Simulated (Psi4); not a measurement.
# CAM-B3LYP/6-311+G(d,p) (ints tolerance 1e-12, sweep point 6) run of BSiH5 (boranylsilane)

What is the vertical electron affinity of BSiH5 (boranylsilane) at CAM-B3LYP/6-311+G** (ints tolerance 1e-12, sweep point 6)? 

The results are computed with Psi4 1.11.

4 further runs of the same task are left out: 4 set aside as unsound or not needed.

## (1) The structure to begin with

BSiH5 has 7 atoms, charge 0, and is taken as a singlet. As SMILES, `B[SiH3]`. The shape is that of a PBE0-D4/def2-TZVP optimisation.

Bond lengths: B1–Si2 2.010 Å, B1–H3 1.196 Å, B1–H4 1.195 Å, Si2–H5 1.492 Å, Si2–H6 1.492 Å, Si2–H7 1.487 Å. Angles: B1–Si2–H5 108.8°, B1–Si2–H6 108.8°, B1–Si2–H7 115.1°, Si2–B1–H3 118.9°, Si2–B1–H4 123.6°, H5–Si2–H6 107.3°, H5–Si2–H7 108.3°, H6–Si2–H7 108.3°, H3–B1–H4 117.5°.

## (2) The energy at CAM-B3LYP/6-311+G(d,p) (ints tolerance 1e-12, sweep point 6)

File input.in:

```
memory 1.6 GB

molecule {
  0 1
  B     -0.043200    -1.189000     0.204300
  Si     0.089100     0.785300    -0.148500
  H     -1.126000    -1.690600     0.290100
  H      0.906400    -1.902500     0.335400
  H     -0.616000     1.093400    -1.427200
  H     -0.623600     1.516700     0.939600
  H      1.474500     1.318800    -0.239500
  symmetry c1
}

set {
  basis 6-311+G**
  puream true
  scf_type direct
  dft_radial_points 99
  dft_spherical_points 590
  ints_tolerance 1e-12
  maxiter 60
}

e_tot, wfn = energy("cam-b3lyp", return_wfn=True)
print_variables()
```

Command:

```console
$ psi4 -i input.in -o input.out -n 1
```

input.out:

```text
[...]
  Running in c1 symmetry.
[...]
  Nuclear repulsion =   47.564448936710967
[...]
  Multiplicity = 1
[...]
  Nalpha       = 12
  Nbeta        = 12
[...]
    Number of basis functions: 82
[...]
   @DF-RKS iter   1:  -317.22554154812201   -6.80376e-01   4.55779e-03 DIIS/ADIIS
[...]
   @RKS iter   9:  -317.28832134479200   -5.59555e-09   1.88432e-07 DIIS
[...]
    Orbital Energies [Eh]
    ---------------------
    Doubly Occupied:
       1A    -66.156287     2A     -6.841723     3A     -5.335440
       4A     -3.694093     5A     -3.693831     6A     -3.692851
       7A     -0.638741     8A     -0.555668     9A     -0.438648
      10A     -0.411731    11A     -0.395981    12A     -0.362356
[...]
  @RKS Final Energy:  -317.28832134479200
   => Energetics <=
    Nuclear Repulsion Energy =             47.5644489367109671
    One-Electron Energy =                -531.5388333513537873
    Two-Electron Energy =                 186.6569394353970495
    DFT Exchange-Correlation Energy =     -19.9708763655462462
    Empirical Dispersion Energy =           0.0000000000000000
    VV10 Nonlocal Energy =                  0.0000000000000000
    Total Energy =                       -317.2883213447920525
[...]
 Multipole Moments:
 ------------------------------------------------------------------------------------
     Multipole            Electronic (a.u.)      Nuclear  (a.u.)        Total (a.u.)
 ------------------------------------------------------------------------------------
 L = 1.  Multiply by 2.5417464519 to convert [e a0] to [Debye]
 Dipole X            :          0.1241362           -0.1158999            0.0082364
 Dipole Y            :         -0.8407111            0.6794414           -0.1612698
 Dipole Z            :          0.1510043           -0.1220477            0.0289567
 Magnitude           :                                                    0.1640557
[...]
```

Wall time 9.6 s (1 thread of Intel Xeon 6975P-C (Granite Rapids), shared host); peak memory 1.1 GiB.

## (3) The doublet anion at the same level

File input.dat:

```
memory 1600 MB

molecule molecule1 {
  -1 2
  B     -0.043200    -1.189000     0.204300
  Si     0.089100     0.785300    -0.148500
  H     -1.126000    -1.690600     0.290100
  H      0.906400    -1.902500     0.335400
  H     -0.616000     1.093400    -1.427200
  H     -0.623600     1.516700     0.939600
  H      1.474500     1.318800    -0.239500
  symmetry c1
}

set {
  basis 6-311+G**
  reference uks
  puream true
  scf_type direct
  dft_radial_points 99
  dft_spherical_points 590
  ints_tolerance 1e-12
  maxiter 100
}

e_tot = energy("cam-b3lyp")
print_variables()
```

Command:

```console
$ psi4 -i input.dat -o output.dat -n 1
```

output.dat:

```text
[...]
  Running in c1 symmetry.
[...]
  Nuclear repulsion =   47.564448936710967
[...]
  Multiplicity = 2
[...]
  Nalpha       = 13
  Nbeta        = 12
[...]
    Number of basis functions: 82
[...]
   @DF-UKS iter   1:  -317.08404650866873   -5.38881e-01   7.12678e-03 ADIIS/DIIS
[...]
   @UKS iter  12:  -317.30882796957917   -4.46016e-09   1.32962e-07 DIIS
[...]
   @S^2 Observed:                7.529827879E-01
[...]
    Orbital Energies [Eh]
    ---------------------
    Alpha Occupied:
       1A    -65.961526     2A     -6.563975     3A     -5.139035
       4A     -3.498313     5A     -3.497984     6A     -3.495304
       7A     -0.435168     8A     -0.333364     9A     -0.235954
      10A     -0.229135    11A     -0.177598    12A     -0.136361
      13A      0.008627
    Alpha Virtual:
      14A      0.152956    15A      0.180176    16A      0.182786
      17A      0.184915    18A      0.203257    19A      0.208535
      20A      0.216726    21A      0.251044    22A      0.266257
      23A      0.283025    24A      0.308828    25A      0.358101
[...]
  @UKS Final Energy:  -317.30882796957917
   => Energetics <=
    Nuclear Repulsion Energy =             47.5644489367109671
    One-Electron Energy =                -536.5990971932324101
    Two-Electron Energy =                 191.8075176304009801
    DFT Exchange-Correlation Energy =     -20.0816973434586714
    Empirical Dispersion Energy =           0.0000000000000000
    VV10 Nonlocal Energy =                  0.0000000000000000
    Total Energy =                       -317.3088279695791698
[...]
 Multipole Moments:
 ------------------------------------------------------------------------------------
     Multipole            Electronic (a.u.)      Nuclear  (a.u.)        Total (a.u.)
 ------------------------------------------------------------------------------------
 L = 1.  Multiply by 2.5417464519 to convert [e a0] to [Debye]
 Dipole X            :          0.2596238           -0.1158999            0.1437240
 Dipole Y            :          0.9203148            0.6794414            1.5997562
 Dipole Z            :         -0.1635924           -0.1220477           -0.2856400
 Magnitude           :                                                    1.6314002
[...]
```

Wall time 17 s (1 thread of Intel Xeon 6975P-C (Granite Rapids), shared host); peak memory 1.1 GiB.

## (4) Summary of results

Level: CAM-B3LYP/6-311+G** (ints tolerance 1e-12, sweep point 6).

```
                                         quantity          value
                      singlet BSiH5: total energy  -317.28832 Eh
                     singlet BSiH5: dipole moment         0.42 D
                       singlet BSiH5: HOMO energy       -9.86 eV
                       singlet BSiH5: LUMO energy       -1.35 eV
                     singlet BSiH5: HOMO–LUMO gap        8.51 eV
                      doublet anion: total energy  -317.30883 Eh
doublet anion: HOMO energy (highest over α and β)        0.23 eV
 doublet anion: LUMO energy (lowest over α and β)        4.16 eV
                              doublet anion: ⟨S²⟩          0.753
vertical electron affinity (to the doublet anion)       0.558 eV
```

At fixed nuclei the extra electron is bound by 0.56 eV (12.9 kcal/mol). The HOMO (doublet anion) lies at positive energy, 0.23 eV; only total energies tell whether the electron is bound.
